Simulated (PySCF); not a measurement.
# C4H11OS+: runs on many settings, part 2 of 2

PySCF 2.14.0. Atoms count from 0.

### Step 6. J couplings: PW91/6-311G**

What the job is given:

```
{"job": {"kind": "j", "xc": "PW91", "basis": "6-311G**"}, "charge": 1, "multiplicity": 1}
C      2.612679     0.395708     0.057171
O      1.457282     0.976208    -0.536961
C      0.613808     0.132904    -1.157441
S     -0.558909    -0.687039     0.131590
C     -1.347089     0.827491     0.722958
C     -1.836217    -1.340562    -0.970634
H      3.167357    -0.199917    -0.670565
H      2.338514    -0.228787     0.912134
H      3.227694     1.226383     0.393550
H     -0.037254     0.699508    -1.824916
H      1.090501    -0.709924    -1.670496
H     -1.992665     0.577926     1.560087
H     -0.559006     1.497912     1.059036
H     -1.920583     1.293558    -0.072500
H     -2.123336    -0.600694    -1.711598
H     -1.445816    -2.230712    -1.456007
H     -2.693957    -1.617931    -0.363505
```

With the program's defaults for keys left out, this is: PW91/6-311G** indirect spin-spin coupling, non-relativistic, gas phase.

The program printed:

```text
coarse grid: 13880 points
cycle   1  E = -632.0283254419  dE =  6.516e-01  |g| = 7.640e-01  |ddm| = 2.970e+00
cycle   2  E = -631.3151899851  dE =  7.131e-01  |g| = 1.947e+00  |ddm| = 2.369e+00
cycle   3  E = -632.1225416162  dE = -8.074e-01  |g| = 3.077e-01  |ddm| = 2.085e+00
cycle   4  E = -632.1402629113  dE = -1.772e-02  |g| = 1.312e-01  |ddm| = 2.963e-01
cycle   5  E = -632.1438404400  dE = -3.578e-03  |g| = 3.541e-02  |ddm| = 1.143e-01
cycle   6  E = -632.1441320212  dE = -2.916e-04  |g| = 1.094e-02  |ddm| = 4.045e-02
cycle   7  E = -632.1441598987  dE = -2.788e-05  |g| = 2.891e-03  |ddm| = 1.103e-02
cycle   8  E = -632.1441616195  dE = -1.721e-06  |g| = 1.074e-03  |ddm| = 3.102e-03
final grid: 126880 points
cycle   9  E = -632.1450458794  dE = -3.264e-05  |g| = 1.590e-02  |ddm| = 3.262e-02
cycle  10  E = -632.1449386129  dE =  1.073e-04  |g| = 2.801e-02  |ddm| = 2.472e-02
cycle  11  E = -632.1450915918  dE = -1.530e-04  |g| = 4.270e-03  |ddm| = 1.825e-02
cycle  12  E = -632.1450950515  dE = -3.460e-06  |g| = 7.593e-04  |ddm| = 3.653e-03
cycle  13  E = -632.1450951798  dE = -1.283e-07  |g| = 3.494e-04  |ddm| = 1.039e-03
cycle  14  E = -632.1450952119  dE = -3.213e-08  |g| = 4.705e-05  |ddm| = 3.526e-04
cycle  15  E = -632.1450952123  dE = -4.216e-10  |g| = 1.694e-05  |ddm| = 4.657e-05
converged SCF energy = -632.1450952123

Indirect spin-spin couplings (Hz)
  i      j    bonds     total        FC       PSO       DSO        SD
  0 C    1 O    1     26.971    28.371    -1.281    -0.119         -
  0 C    2 C    2     -3.255    -2.781    -0.431    -0.043         -
  0 C    3 S    3      0.145     0.142     0.003    -0.001         -
  0 C    6 H    1    127.210   126.268     0.164     0.778         -
  0 C    7 H    1    123.979   122.926     0.238     0.816         -
  0 C    8 H    1    135.683   134.872     0.085     0.726         -
  0 C    9 H    3      8.851     9.018     0.427    -0.594         -
  0 C   10 H    3      5.322     5.326    -0.073     0.069         -
  0 C   16 H    5     -0.209    -0.116     0.186    -0.278         -
  1 O    2 C    1     36.551    31.382     5.310    -0.141         -
  1 O    4 C    3     -0.308    -0.323     0.034    -0.019         -
  1 O    5 C    3      0.169     0.056     0.073     0.040         -
  1 O    6 H    2     -1.136    -0.709    -0.552     0.125         -
  1 O    7 H    2     -1.566    -1.065    -0.601     0.100         -
  1 O    8 H    2    -12.431   -11.850    -0.627     0.046         -
  1 O    9 H    2    -12.681   -12.847     0.113     0.054         -
  1 O   10 H    2     -0.886    -1.071     0.034     0.151         -
  1 O   11 H    4     -0.509    -0.548    -0.100     0.138         -
  1 O   12 H    4     -0.562    -0.483     0.175    -0.254         -
  1 O   15 H    4      0.198     0.105    -0.052     0.144         -
  1 O   16 H    4     -0.321    -0.416    -0.098     0.193         -
  2 C    3 S    1    -15.491   -15.870     0.329     0.051         -
  2 C    4 C    2     -0.105    -0.137     0.004     0.028         -
  2 C    5 C    2      0.392     0.503    -0.139     0.028         -
  2 C    6 H    3      1.680     1.818    -0.155     0.017         -
  2 C    7 H    3      4.595     4.730    -0.074    -0.061         -
  2 C    8 H    3     14.842    14.986     0.459    -0.604         -
  2 C    9 H    1    160.652   159.799    -0.304     1.157         -
  2 C   10 H    1    150.018   149.178    -0.307     1.146         -
  2 C   11 H    3      4.660     4.829     0.233    -0.403         -
  2 C   12 H    3      1.178     1.164    -0.127     0.142         -
  2 C   13 H    3      1.439     1.405    -0.098     0.132         -
  2 C   14 H    3      3.334     3.249    -0.168     0.253         -
  2 C   15 H    3      0.071     0.041    -0.047     0.077         -
  2 C   16 H    3      6.711     6.823     0.253    -0.366         -
  3 S    4 C    1    -16.006   -15.999    -0.045     0.038         -
  3 S    5 C    1    -16.657   -16.830     0.137     0.036         -
  3 S    6 H    4      0.613     0.635     0.016    -0.038         -
  3 S    7 H    4      0.194     0.151    -0.036     0.079         -
  3 S    9 H    2      0.479     0.566    -0.083    -0.004         -
  3 S   10 H    2      9.386     9.398    -0.020     0.008         -
  3 S   11 H    2      5.202     5.228     0.008    -0.034         -
  3 S   12 H    2      3.584     3.332     0.272    -0.020         -
  3 S   13 H    2     -0.281    -0.264     0.023    -0.040         -
  3 S   14 H    2     -0.085    -0.131     0.089    -0.044         -
  3 S   15 H    2      5.502     5.407     0.128    -0.033         -
  3 S   16 H    2      3.200     3.113     0.122    -0.034         -
  4 C    5 C    2     -0.694    -0.600    -0.085    -0.009         -
  4 C    7 H    5      0.170     0.178    -0.003    -0.005         -
  4 C    9 H    3      2.811     2.714    -0.056     0.153         -
  4 C   10 H    3      2.363     2.553     0.257    -0.447         -
  4 C   11 H    1    132.690   131.417     0.536     0.737         -
  4 C   12 H    1    131.197   129.939     0.459     0.799         -
  4 C   13 H    1    132.238   130.925     0.514     0.799         -
  4 C   14 H    3      3.094     3.061    -0.032     0.065         -
  4 C   15 H    3      7.329     7.540     0.275    -0.486         -
  4 C   16 H    3      0.825     0.824    -0.010     0.011         -
  5 C    7 H    5     -0.215    -0.082     0.088    -0.220         -
  5 C    9 H    3      1.813     1.766    -0.133     0.180         -
  5 C   10 H    3     -0.154    -0.161    -0.035     0.042         -
  5 C   11 H    3     -0.126    -0.096     0.086    -0.115         -
  5 C   12 H    3      6.661     6.852     0.268    -0.460         -
  5 C   13 H    3      5.068     4.992    -0.084     0.160         -
  5 C   14 H    1    132.897   131.601     0.533     0.763         -
  5 C   15 H    1    129.523   128.229     0.580     0.714         -
  5 C   16 H    1    133.150   131.894     0.538     0.719         -
  6 H    7 H    2     -7.953    -7.766     2.196    -2.384         -
  6 H    8 H    2    -11.118   -10.827     2.310    -2.601         -
  6 H    9 H    4     -0.850    -0.586     1.238    -1.503         -
  6 H   10 H    4      0.295    -0.079    -1.441     1.814         -
  6 H   11 H    6     -0.311    -0.016     0.905    -1.199         -
  6 H   12 H    6     -0.209    -0.038     0.807    -0.977         -
  6 H   13 H    6     -0.276    -0.016     0.896    -1.157         -
  6 H   16 H    6     -0.165     0.117     0.696    -0.979         -
  7 H    8 H    2    -10.963   -10.727     2.270    -2.506         -
  7 H    9 H    4     -1.678    -1.283     1.666    -2.061         -
  7 H   12 H    6      0.190     0.043    -0.663     0.810         -
  7 H   13 H    6     -0.228     0.046     0.679    -0.953         -
  7 H   15 H    6     -0.210     0.014     0.217    -0.441         -
  8 H    9 H    4      0.359     0.660     1.625    -1.926         -
  8 H   10 H    4     -0.576    -0.282     1.516    -1.810         -
  8 H   11 H    6     -0.174     0.013     0.644    -0.831         -
  8 H   15 H    6     -0.240     0.005     0.731    -0.976         -
  9 H   10 H    2     -5.539    -5.592     1.946    -1.893         -
  9 H   11 H    4     -0.899    -0.564     1.065    -1.400         -
  9 H   12 H    4     -0.198    -0.244    -0.109     0.155         -
  9 H   13 H    4      0.360    -0.074    -1.364     1.798         -
  9 H   14 H    4      0.450    -0.126    -1.739     2.314         -
  9 H   16 H    4     -0.688    -0.412     0.865    -1.141         -
 10 H   11 H    4      1.883     2.469     1.361    -1.948         -
 10 H   12 H    4     -0.417    -0.002     1.176    -1.592         -
 10 H   13 H    4     -0.574    -0.214     0.980    -1.340         -
 10 H   16 H    4     -0.895    -0.511     1.051    -1.435         -
 11 H   12 H    2    -13.299   -13.305     2.350    -2.344         -
 11 H   13 H    2    -10.400   -10.375     2.427    -2.452         -
 11 H   14 H    4     -0.438    -0.242     0.593    -0.789         -
 11 H   15 H    4     -1.064    -0.593     1.143    -1.614         -
 12 H   13 H    2    -11.513   -11.532     2.254    -2.235         -
 12 H   14 H    4     -0.795    -0.482     0.853    -1.165         -
 12 H   15 H    4      2.560     3.159     1.373    -1.972         -
 12 H   16 H    4     -0.738    -0.299     1.169    -1.609         -
 13 H   14 H    4      0.366    -0.109    -1.436     1.911         -
 13 H   15 H    4     -0.589    -0.253     1.080    -1.416         -
 13 H   16 H    4     -0.260    -0.311    -0.105     0.156         -
 14 H   15 H    2    -10.490   -10.451     2.451    -2.490         -
 14 H   16 H    2    -11.021   -10.986     2.441    -2.477         -
 15 H   16 H    2    -13.824   -13.802     2.441    -2.463         -
```

Wall time 31 s (1 thread of Arm Neoverse V1, shared host); peak memory 0.8 GiB.

The basis is not made for couplings: without tight functions at the nuclei these values are rough.

Couplings of 1 Hz or more, nine at most for each number of bonds, with means over like pairs (isotopes 13C, 1H, 17O, 33S):

```csv
pair,bonds,J (Hz),Fermi contact (Hz)
C2–H9,1,155.3,154.5
C4–H11,1,131.9,130.7
C0–H6,1,129.0,128.0
O1–C2,1,36.6,31.4
C0–O1,1,27.0,28.4
S3–C4,1,-16.3,-16.4
C2–S3,1,-15.5,-15.9
H11–H12,2,-11.8,-11.7
H6–H7,2,-10.0,-9.8
O1–H9,2,-6.8,-7.0
H9–H10,2,-5.5,-5.6
O1–H6,2,-5.0,-4.5
S3–H9,2,4.9,5.0
C0–C2,2,-3.3,-2.8
S3–H11,2,2.9,2.8
C0–H9,3,7.1,7.2
C2–H6,3,7.0,7.2
C4–H14,3,3.8,3.9
C2–H11,3,2.9,2.9
C4–H9,3,1.7,1.7
```

The spin-dipole term was not solved, so all couplings lack that part.

The response was solved for the nuclei of C, H alone, so couplings that need other nuclei can be missing.

Quadrupole couplings from the field gradients of the same density:

```csv
atom,isotope,eQq/h (MHz),η
S3,33S,27.2,0.33
O1,17O,-11.1,0.68
```

### Step 7. Run by run: NMR shifts

Isotropic shieldings (ppm) of some atoms, chosen among heavy atoms and hydrogens apart, means over like atoms, with basis size and wall time:

```csv
run,C2,C0,C4,H6,H11,O1,S3,functions,time
BHandHLYP/ANO-RCC-VDZP in water,93.9,131.4,165.4,28.14,29.14,307.6,498,143,24 s
KT3/pcSseg-0 in acetone,85.1,125.0,160.4,29.09,30.41,263.2,534,80,8.2 s
PBE0/aug-cc-pVDZ,98.5,137.6,170.6,27.78,29.07,288.4,516,241,36 s
WP04/pcSseg-1,70.5,109.3,144.7,28.07,29.13,253.7,396,164,34 s
```

### Step 8. Outcome

This closing draws on all 2 parts.

```
                                                                                    quantity                                                                            value
shieldings of C, H, O, S (BHandHLYP/ANO-RCC-VDZP, water, a mean where the table joins atoms)  C2 93.9, C0 131.4, C4 165.4, H9 26.5, H6 28.1, H11 29.1, O1 307.6, S3 497.9 ppm
                                               largest coupling of the table (PW91/6-311G**)                                                          1J(C,H) C2–H9, 155.3 Hz
                                                                range of the shielding of S3                                                                   396 to 534 ppm
```

What this shows: Single values in the summary come from the first run of each kind that ended normally (BHandHLYP/ANO-RCC-VDZP; PW91/6-311G**), which need not be the best level. At BHandHLYP/ANO-RCC-VDZP: The largest span, 172 ppm, is at S3, where the paramagnetic term is -570 ppm. In the run at PW91/6-311G**, the largest coupling of the table is C2–H9 (mean over like pairs), 155.3 Hz, of which the Fermi-contact term gives 154.5 Hz. Couplings across rotatable bonds belong to this one conformer; where others are populated, the observed values are averages. In ppm, S3 moves most: its shielding spreads over 138 ppm, from 396 (WP04/pcSseg-1) to 534 (KT3/pcSseg-0 in acetone). Couplings from bases without tight functions are rough.
